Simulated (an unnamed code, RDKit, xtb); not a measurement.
# Isomers of C4H10N2, a sample narrowed down

Which of a sample of isomers of C4H10N2 is the most stable in the gas at 298.15 K, and what are its properties? The sample is small against all isomers, and the most stable one of this formula need not be in it.

Plan: many cheap relaxations first (GFN2-xTB), then density-functional screening, relaxation at PBE-D3(BJ)/def2-SVP, vibrations (at GFN2-xTB) and a final energy. The numbers are computed, not measured.

### Step 1. Drawing up candidates

Isomers were taken from a list of plausible structures; this is a sample, not all of them. That gives 14 candidates.

```
label           SMILES     spin
 c009         CNNC1CC1  singlet
 c227          CCNCC=N  singlet
 c399          CNCCC=N  singlet
 c416       CN(N)C1CC1  singlet
 c420        CNN=C(C)C  singlet
 c558  C/N=C\[C@H](C)N  singlet
 c583          C=NCCNC  singlet
 c605         CN1CCCN1  singlet
 c640    C[C@H](N)CC=N  singlet
 c641    C[C@@H]1CCNN1  singlet
 c696    C=C[C@H](N)CN  singlet
 c789        CNCC(C)=N  singlet
 c909        C=CN(C)NC  singlet
 c972        CC/C=N\NC  singlet
```

Candidates are built by distance geometry, with a force field where one applies, in up to four conformers (letters a to d).

### Step 2. First filter: tight binding

All 52 starts are relaxed the same way. One of them, c641b (taken from a list of plausible isomers, embedded by distance geometry and MMFF94), in full:

start.xyz reads:

```xyz
16
c641b
C      1.018393     0.495148     0.545440
C      0.412666     0.423707    -0.844325
C     -0.227554     1.802816    -1.218010
C     -1.445123     1.328431    -2.082928
N     -1.915819     0.153827    -1.339084
N     -0.726075    -0.552576    -0.926426
H      1.466092    -0.485951     0.809437
H      0.257090     0.718807     1.302036
H      1.780918     1.175510     0.569296
H      1.128629     0.160327    -1.554297
H     -0.563026     2.356982    -0.374619
H      0.474670     2.395789    -1.820255
H     -2.185409     2.101903    -2.073883
H     -1.180895     1.131178    -3.108574
H     -2.514151    -0.434642    -1.961541
H     -0.815518    -0.996728    -0.100916
```

Command:

```bash
$ xtb start.xyz --gfn 2 --opt
```

Output, shortened:

```text
* xtb version 6.7.1
[...]
          :  # basis functions                  34          :
[...]
          :  # electrons                        36          :
[...]
          :  Hamiltonian                  GFN2-xTB          :
[...]
          :  net charge                          0          :
          :  unpaired electrons                  0          :
[...]
   *** convergence criteria satisfied after 10 iterations ***
[...]
   *** GEOMETRY OPTIMIZATION CONVERGED AFTER 38 ITERATIONS ***
[...]
   *** convergence criteria satisfied after 3 iterations ***
[...]
         ::                     SUMMARY                     ::
         :::::::::::::::::::::::::::::::::::::::::::::::::::::
         :: total energy             -19.479825121135 Eh    ::
         :: gradient norm              0.000378571518 Eh/a0 ::
         :: HOMO-LUMO gap              9.944923252166 eV    ::
         ::.................................................::
         :: SCC energy               -19.713332504284 Eh    ::
         :: -> isotropic ES            0.013963405347 Eh    ::
         :: -> anisotropic ES          0.003262949992 Eh    ::
         :: -> anisotropic XC          0.020629162294 Eh    ::
         :: -> dispersion             -0.009601161470 Eh    ::
         :: repulsion energy           0.233507383148 Eh    ::
         :: add. restraining           0.000000000000 Eh    ::
         :: total charge               0.000000000000 e     ::
         :::::::::::::::::::::::::::::::::::::::::::::::::::::
[...]
        18        2.0000           -0.3609273              -9.8213 (HOMO)
        19                          0.0045419               0.1236 (LUMO)
[...]
     #   Z          covCN         q      C6AA      α(0)
     1   6          3.753    -0.111    22.686     6.792
     2   6          3.807     0.048    19.760     6.328
     3   6          3.808    -0.071    21.847     6.654
     4   6          3.763     0.012    20.421     6.441
     5   7          2.767    -0.203    25.417     7.488
     6   7          2.773    -0.212    25.612     7.516
     7   1          0.925     0.046     2.374     2.410
     8   1          0.925     0.038     2.478     2.461
     9   1          0.925     0.040     2.452     2.449
    10   1          0.923     0.025     2.652     2.547
    11   1          0.925     0.029     2.595     2.519
    12   1          0.925     0.024     2.675     2.558
    13   1          0.924     0.031     2.575     2.509
    14   1          0.925     0.026     2.639     2.541
[...]
     #   Z sym  total        # sym  WBO       # sym  WBO       # sym  WBO
 ---------------------------------------------------------------------------
     1   6      3.996 --     2      1.013     9      0.985     7      0.985
                             8      0.985
     2   6      3.986 --     1      1.013     6      0.991     3      0.980
                            10      0.968
     3   6      3.997 --     4      0.994    12      0.984    11      0.981
                             2      0.980
     4   6      3.989 --     5      1.006     3      0.994    14      0.979
                            13      0.977
     5   7      3.051 --     6      1.020     4      1.006    15      0.958
     6   7      3.046 --     5      1.020     2      0.991    16      0.954
     7   1      0.998 --     1      0.985
     8   1      0.999 --     1      0.985
     9   1      0.998 --     1      0.985
[...]
molecular dipole:
                 x           y           z       tot (Debye)
 q only:        0.199       0.269       0.093
   full:        0.412       0.683       0.061       2.032
molecular quadrupole (traceless):
[...]
          | TOTAL ENERGY              -19.479825121135 Eh   |
          | GRADIENT NORM               0.000378571518 Eh/α |
          | HOMO-LUMO GAP               9.944923252166 eV   |
           -------------------------------------------------
[...]
```

### Step 3. The minima found

52 of the 52 relaxations converged. 52 distinct structures remain, the lowest 22 here:

```
label  start     SMILES after     spin  energy (kcal/mol)
c605a  drawn         CN1CCCN1  singlet                0.0
c641b  drawn    C[C@@H]1CCNN1  singlet                0.9
c605b  drawn         CN1CCCN1  singlet                1.0
c605c  drawn         CN1CCCN1  singlet                2.1
c641c  drawn    C[C@@H]1CCNN1  singlet                4.1
c641a  drawn    C[C@@H]1CCNN1  singlet                6.1
c789d  drawn        CNCC(C)=N  singlet                6.2
c420a  drawn        CNN=C(C)C  singlet                6.4
c789a  drawn        CNCC(C)=N  singlet                7.1
c789b  drawn        CNCC(C)=N  singlet                7.3
c789c  drawn        CNCC(C)=N  singlet                7.6
c558b  drawn  C/N=C\[C@H](C)N  singlet                9.2
c558c  drawn  C/N=C\[C@H](C)N  singlet                9.2
c558d  drawn  C/N=C\[C@H](C)N  singlet                9.5
c420b  drawn        CNN=C(C)C  singlet                9.8
c558a  drawn  C/N=C\[C@H](C)N  singlet               10.0
c640a  drawn    C[C@H](N)CC=N  singlet               11.3
c972b  drawn        CC/C=N\NC  singlet               11.3
c640d  drawn    C[C@H](N)CC=N  singlet               11.6
c972a  drawn        CC/C=N\NC  singlet               11.8
c640b  drawn    C[C@H](N)CC=N  singlet               12.0
c227b  drawn          CCNCC=N  singlet               12.1
```

### Step 4. Second filter: single points

A choice of the minima (the low ones first, few conformers of a pattern, up to a cap) and the lowest that fell apart get a single point at r2SCAN-D4/def2-SVP on the tight-binding geometry, and one at HF/STO-3G for comparison. The lowest singlets are also tried as triplets at the same geometry (label ending in t). Within 30 kcal/mol but not screened, among others: c605c, c641a, c789b, c789c, c558d, c558a, c640b, c227c, c583a, c640c and 26 more. The first, c605a:

input.yaml reads:

```yaml
crystal:
  periodic: [false, false, false]
  atoms:
    - symbol: C
      position_ang: [-1.791770, -0.821117, -2.315685]
    - symbol: C
      position_ang: [-0.318693, -0.674988, -0.379660]
    - symbol: C
      position_ang: [1.067293, -0.382345, -0.994829]
    - symbol: C
      position_ang: [1.172054, -1.437650, -2.118200]
    - symbol: "N"
      position_ang: [-1.012387, -1.546215, -1.329226]
    - symbol: N
      position_ang: [0.001957, -2.308848, -1.969177]
    - symbol: H
      position_ang: [-1.232651, -0.024442, -2.822017]
    - symbol: H
      position_ang: [-2.132677, -1.538755, -3.058331]
    - symbol: H
      position_ang: [-2.656389, -0.386688, -1.816320]
    - symbol: H
      position_ang: [-0.900406, 0.224596, -0.187415]
    - symbol: H
      position_ang: [-0.210645, -1.227715, 0.559033]
    - symbol: H
      position_ang: [1.118757, 0.627938, -1.396698]
    - symbol: H
      position_ang: [1.858555, -0.498491, -0.256861]
    - symbol: H
      position_ang: [2.089825, -2.022421, -2.071022]
    - symbol: H
      position_ang: [1.116550, -0.964997, -3.103223]
    - symbol: H
      position_ang: [0.220974, -3.082220, -1.344101]
basis:
  gaussian:
    orbitals: def2-SVP
total_charge: 0
magnetization:
  spin_polarized: false
  initial_magnetization: 0
hamiltonian:
  xc: r2scan
  dispersion: d4
scf:
  lower_state_search: off
```

Command:

```bash
$ dft run input.yaml --threads 4 --pin off --max-ram 7830MiB --events-out events.jsonl --progress --plain --runs-dir runs
```

Output, shortened:

```text
Warning: RAYON_NUM_THREADS=4 ignored (pool sized by the plan → 4); use --threads N
Functional definition: r2SCAN
  name "r2SCAN"
[...]
1556 factors; their error is unknown
[...]
mean field -7280.02378231 eV, -267.5359394224 hartree, gradient 5.8e-6 eV, S^2 0.000000; 0 other end points of the search recorded, 0 dependent functions left out
reference -7280.02379304 eV, -267.5359398167 hartree; 24, 24 occupied and 110, 110 virtual orbitals, 1556 factors
Total energy: -7280.11405464 eV, -267.5392568693 hartree
Checks for a lower state left out: stability, starts, cluster_reference, orbital_swaps, neighbouring_geometries, increment
```

Run time: 1.6 s. Hardware: 4 threads of Arm Neoverse V1, shared host; peak memory 0.17 GiB.

Relative energies in kcal/mol, each column from its lowest structure that stays in one piece:

```
 label           SMILES     spin  GFN2-xTB  HF/STO-3G  r2SCAN-D4/def2-SVP
 c640d    C[C@H](N)CC=N  singlet      11.6       31.0                 0.0
 c789a        CNCC(C)=N  singlet       7.1       26.9                 1.4
 c789d        CNCC(C)=N  singlet       6.2       27.4                 1.5
 c640a    C[C@H](N)CC=N  singlet      11.3       30.4                 1.9
 c227b          CCNCC=N  singlet      12.1       30.9                 6.7
 c558b  C/N=C\[C@H](C)N  singlet       9.2       33.0                 7.4
 c558c  C/N=C\[C@H](C)N  singlet       9.2       33.2                 8.7
 c641b    C[C@@H]1CCNN1  singlet       0.9        0.0                 9.8
 c420a        CNN=C(C)C  singlet       6.4       32.2                10.6
 c641c    C[C@@H]1CCNN1  singlet       4.1        5.0                13.1
 c583b          C=NCCNC  singlet      12.5       35.4                15.0
 c605b         CN1CCCN1  singlet       1.0        5.1                15.9
 c605a         CN1CCCN1  singlet       0.0        2.9                16.3
 c972b        CC/C=N\NC  singlet      11.3       37.8                16.3
 c972a        CC/C=N\NC  singlet      11.8       38.0                16.8
 c420b        CNN=C(C)C  singlet       9.8       39.0                17.1
c640dt    C[C@H](N)CC=N  triplet         –          –                96.4
c789at        CNCC(C)=N  triplet         –          –               105.5
```

Measured from c640d, GFN2-xTB misplaces c605a by 28 kcal/mol against r2SCAN-D4/def2-SVP, so minima dropped on its energies alone could hide the lowest isomer.

### Step 5. Relaxing the best candidates

6 candidates are relaxed at PBE-D3(BJ)/def2-SVP (chosen among the lowest in one piece, one conformer a pattern). The first, c640d:

input.yaml reads:

```yaml
basis:
  gaussian: {orbitals: def2-SVP}
crystal:
  periodic: [false, false, false]
  atoms:
    - {symbol: C, position_ang: [0.531435, 0.078924, 0.855694]}
    - {symbol: C, position_ang: [-0.310026, 0.846024, -0.159593]}
    - {symbol: C, position_ang: [0.341859, 0.750311, -1.569301]}
    - {symbol: C, position_ang: [-0.376283, 1.647175, -2.514370]}
    - {symbol: N, position_ang: [-1.667022, 0.345571, -0.123445]}
    - {symbol: "N", position_ang: [-1.311647, 1.198136, -3.222905]}
    - {symbol: H, position_ang: [1.528339, 0.505130, 0.931751]}
    - {symbol: H, position_ang: [0.051943, 0.124343, 1.829980]}
    - {symbol: H, position_ang: [0.618011, -0.964848, 0.561060]}
    - {symbol: H, position_ang: [-0.349146, 1.903661, 0.133800]}
    - {symbol: H, position_ang: [-2.229368, 0.790606, -0.841952]}
    - {symbol: H, position_ang: [-1.671956, -0.651173, -0.317301]}
    - {symbol: H, position_ang: [0.264859, -0.281150, -1.917308]}
    - {symbol: H, position_ang: [1.390422, 1.039571, -1.498847]}
    - {symbol: H, position_ang: [-0.064150, 2.702394, -2.486540]}
    - {symbol: H, position_ang: [-1.784729, 1.875158, -3.817099]}
hamiltonian: {xc: {name: PBE}, dispersion: d3bj}
scf: {lower_state_search: "off"}
relax: {f_tol: 0.006}
```

Command:

```bash
$ dft run input.yaml --threads 4 --pin off --max-ram 7830MiB --events-out events.jsonl --progress --plain --runs-dir runs
```

Output, shortened:

```text
Warning: RAYON_NUM_THREADS=4 ignored (pool sized by the plan → 4); use --threads N
[...]
Functional definition: PBE
  name "PBE"
[...]
1556 factors; their error is unknown
[...]
mean field -7275.61037192 eV, -267.3737495823 hartree, gradient 5.2e-6 eV, S^2 0.000000; 0 other end points of the search recorded, 0 dependent functions left out
[...]
reference -7275.61040874 eV, -267.3737509352 hartree; 24, 24 occupied and 110, 110 virtual orbitals, 1556 factors
relax step   1: F+E_penalty+E_count = -7275.96584597 eV  Δ(F+E_penalty+E_count) = +0.000e0 eV  max|allowed force component| = 1.398e0 eV/Å  Δτ_max = 0.0000 Å  (21 SCF iters, accepted)
[...]
relax step   5: F+E_penalty+E_count = -7276.10068407 eV  Δ(F+E_penalty+E_count) = -3.679e-3 eV  max|allowed force component| = 6.626e-2 eV/Å  Δτ_max = 0.0232 Å  (21 SCF iters, accepted)
[...]
Atom 7 at     0.007745     0.135801     1.871379 Å, force     0.000119    -0.000150    -0.000104 eV/Å
Atom 8 at     0.637134    -0.972135     0.609171 Å, force     0.000042     0.000165    -0.000295 eV/Å
Atom 9 at    -0.392416     1.898523     0.128890 Å, force    -0.000305     0.000259    -0.000834 eV/Å
Atom 10 at    -2.191308     0.666870    -0.985423 Å, force     0.000059     0.000957     0.000473 eV/Å
Atom 11 at    -1.648806    -0.717594    -0.321752 Å, force     0.000892    -0.000110     0.000786 eV/Å
Atom 12 at     0.341496    -0.293211    -1.903446 Å, force     0.000474     0.000369     0.000893 eV/Å
Atom 13 at     1.421555     1.079145    -1.478397 Å, force    -0.000136    -0.000454    -0.000323 eV/Å
Atom 14 at     0.157779     2.590414    -2.835091 Å, force    -0.002219    -0.001746     0.001870 eV/Å
Atom 15 at    -1.869866     2.052428    -3.639908 Å, force     0.001054     0.000670     0.001027 eV/Å
Dipole moment:     0.319718     0.178710    -0.209811 e Å
Checks for a lower state left out: stability, starts, cluster_reference, orbital_swaps, neighbouring_geometries, increment
```

Run time: 18 s. Hardware: 4 threads of Arm Neoverse V1, shared host; peak memory 0.17 GiB.

Energy change by step (eV): 0.0000, -0.1042, -0.1210, -0.1312, -0.1348, -0.1377, -0.1397, -0.1413, -0.1429, -0.1425, -0.1438, -0.1442, -0.1445, -0.1445, -0.1446, -0.1447, -0.1447.

After the run. Bond lengths: C1–C2 1.529 Å, C2–C3 1.568 Å, C3–C4 1.502 Å, C2–N5 1.457 Å, C4–N6 1.285 Å, C1–H7 1.108 Å, C1–H8 1.107 Å, C1–H9 1.112 Å, C2–H10 1.115 Å, N5–H11 1.033 Å, N5–H12 1.031 Å, C3–H13 1.111 Å, C3–H14 1.110 Å, C4–H15 1.118 Å, N6–H16 1.035 Å. Some angles: C1–C2–C3 110.4°, C1–C2–N5 110.0°, C3–C2–N5 113.8°, C2–C3–C4 111.3°, C3–C4–N6 121.1°, C1–C2–H10 107.9°, C3–C2–H10 107.0°, N5–C2–H10 107.4°, C2–C1–H7 111.8°, C2–C1–H8 110.0°.

### Step 6. The relaxed candidates

```
label     spin  r2SCAN-D4/def2-SVP (kcal/mol)  PBE-D3(BJ)/def2-SVP, relaxed (kcal/mol)  time
c640d  singlet                            0.0                                      0.0  18 s
c789a  singlet                            1.4                                      1.1  11 s
c227b  singlet                            6.7                                      6.0  14 s
c558b  singlet                            7.4                                      7.1  16 s
c420a  singlet                           10.6                                      8.7  13 s
c641b  singlet                            9.8                                     10.0  20 s
```

c640d: Bond lengths: C1–C2 1.529 Å, C2–C3 1.568 Å, C3–C4 1.502 Å, C2–N5 1.457 Å, C4–N6 1.285 Å, C1–H7 1.108 Å, C1–H8 1.107 Å, C1–H9 1.112 Å, C2–H10 1.115 Å, N5–H11 1.033 Å, N5–H12 1.031 Å, C3–H13 1.111 Å, C3–H14 1.110 Å, C4–H15 1.118 Å, N6–H16 1.035 Å. Some angles: C1–C2–C3 110.4°, C1–C2–N5 110.0°, C3–C2–N5 113.8°, C2–C3–C4 111.3°, C3–C4–N6 121.1°, C1–C2–H10 107.9°, C3–C2–H10 107.0°, N5–C2–H10 107.4°, C2–C1–H7 111.8°, C2–C1–H8 110.0°.

c789a: Bond lengths: C2–C3 1.530 Å, C3–C4 1.506 Å, C1–N5 1.452 Å, C2–N5 1.448 Å, C3–N6 1.282 Å, C1–H7 1.121 Å, C1–H8 1.109 Å, C1–H9 1.111 Å, N5–H10 1.027 Å, C2–H11 1.115 Å, C2–H12 1.123 Å, C4–H13 1.111 Å, C4–H14 1.111 Å, C4–H15 1.105 Å, N6–H16 1.043 Å. Some angles: C2–C3–C4 115.9°, C2–C3–N6 123.3°, C4–C3–N6 120.7°, C3–C2–N5 111.8°, C1–N5–C2 115.2°, C3–C2–H11 107.5°, C3–C2–H12 109.3°, N5–C2–H11 108.5°, N5–C2–H12 114.6°, C3–C4–H13 110.8°.

c227b: Bond lengths: C1–C2 1.535 Å, C3–C4 1.523 Å, C2–N5 1.458 Å, C3–N5 1.450 Å, C4–N6 1.276 Å, C1–H7 1.109 Å, C1–H8 1.109 Å, C1–H9 1.111 Å, C2–H10 1.112 Å, C2–H11 1.113 Å, N5–H12 1.027 Å, C3–H13 1.121 Å, C3–H14 1.115 Å, C4–H15 1.114 Å, N6–H16 1.045 Å. Some angles: C1–C2–N5 116.3°, C3–C4–N6 125.8°, C4–C3–N5 111.3°, C2–N5–C3 117.0°, C1–C2–H10 109.5°, C1–C2–H11 109.6°, N5–C2–H10 107.6°, N5–C2–H11 107.6°, C2–C1–H7 111.1°, C2–C1–H8 111.7°.

c558b: Bond lengths: C2–C3 1.523 Å, C3–C4 1.529 Å, C1–N5 1.445 Å, C2–N5 1.280 Å, C3–N6 1.472 Å, C1–H7 1.111 Å, C1–H8 1.116 Å, C1–H9 1.111 Å, C2–H10 1.118 Å, C3–H11 1.110 Å, C4–H12 1.108 Å, C4–H13 1.112 Å, C4–H14 1.108 Å, N6–H15 1.029 Å, N6–H16 1.031 Å. Some angles: C2–C3–C4 110.8°, C2–C3–N6 110.6°, C4–C3–N6 109.6°, C3–C2–N5 131.7°, C1–N5–C2 122.1°, C2–C3–H11 110.1°, C4–C3–H11 108.6°, N6–C3–H11 107.1°, C3–C2–H10 112.3°, N5–C2–H10 116.0°.

### Step 7. Are they minima? Harmonic frequencies

The lowest few in one piece go on as finalists (c641b drops out). In this search the thermal terms come from GFN2-xTB at its own nearest minimum. The first, c640d:

start.xyz reads:

```xyz
16
c640d
C      0.509520     0.097090     0.884852
C     -0.335695     0.823786    -0.161880
C      0.360900     0.765183    -1.565245
C     -0.350340     1.631451    -2.565312
N     -1.694575     0.299465    -0.157417
N     -1.509959     1.309573    -3.016105
H      1.519376     0.543043     0.979308
H      0.007745     0.135801     1.871379
H      0.637134    -0.972135     0.609171
H     -0.392416     1.898523     0.128890
H     -2.191308     0.666870    -0.985423
H     -1.648806    -0.717594    -0.321752
H      0.341496    -0.293211    -1.903446
H      1.421555     1.079145    -1.478397
H      0.157779     2.590414    -2.835091
H     -1.869866     2.052428    -3.639908
```

Command:

```bash
$ xtb start.xyz --gfn 2 --ohess tight
```

Output, shortened:

```text
* xtb version 6.7.1
[...]
          :  # basis functions                  34          :
[...]
          :  # electrons                        36          :
[...]
          :  Hamiltonian                  GFN2-xTB          :
[...]
          :  net charge                          0          :
          :  unpaired electrons                  0          :
[...]
   *** convergence criteria satisfied after 10 iterations ***
[...]
   *** GEOMETRY OPTIMIZATION CONVERGED AFTER 12 ITERATIONS ***
[...]
   *** convergence criteria satisfied after 3 iterations ***
[...]
         ::                     SUMMARY                     ::
         :::::::::::::::::::::::::::::::::::::::::::::::::::::
         :: total energy             -19.462868601071 Eh    ::
         :: gradient norm              0.000639794140 Eh/a0 ::
         :: HOMO-LUMO gap              3.423081443002 eV    ::
         ::.................................................::
         :: SCC energy               -19.734013797827 Eh    ::
         :: -> isotropic ES            0.022262553436 Eh    ::
         :: -> anisotropic ES          0.003371172925 Eh    ::
         :: -> anisotropic XC          0.020651037729 Eh    ::
         :: -> dispersion             -0.009318737074 Eh    ::
         :: repulsion energy           0.271145196755 Eh    ::
         :: add. restraining           0.000000000000 Eh    ::
         :: total charge               0.000000000000 e     ::
         :::::::::::::::::::::::::::::::::::::::::::::::::::::
[...]
        18        2.0000           -0.3650030              -9.9322 (HOMO)
        19                         -0.2392072              -6.5092 (LUMO)
[...]
molecular dipole:
                 x           y           z       tot (Debye)
 q only:        0.354      -0.055       0.215
   full:        0.656       0.269      -0.195       1.871
molecular quadrupole (traceless):
[...]
          | TOTAL ENERGY              -19.462868601072 Eh   |
          | TOTAL ENTHALPY            -19.314536787434 Eh   |
          | TOTAL FREE ENERGY         -19.354523515544 Eh   |
          | GRADIENT NORM               0.000639751517 Eh/α |
[...]
```

### Step 8. Thermal terms of the finalists

As xtb prints them, at 298.15 K, with its own treatment of low modes:

```
label           SMILES     spin  lowest mode (cm⁻¹)  zero-point (kcal/mol)  G − E (kcal/mol)
c640d    C[C@H](N)CC=N  singlet                  51                   87.7              68.0
c789a        CNCC(C)=N  singlet                  83                   87.3              67.3
c227b          CCNCC=N  singlet                  56                   87.7              67.8
c558b  C/N=C\[C@H](C)N  singlet                  33                   87.1              67.0
c420a        CNN=C(C)C  singlet                 105                   86.6              66.6
```

(Part 1 of 2 ends here.)
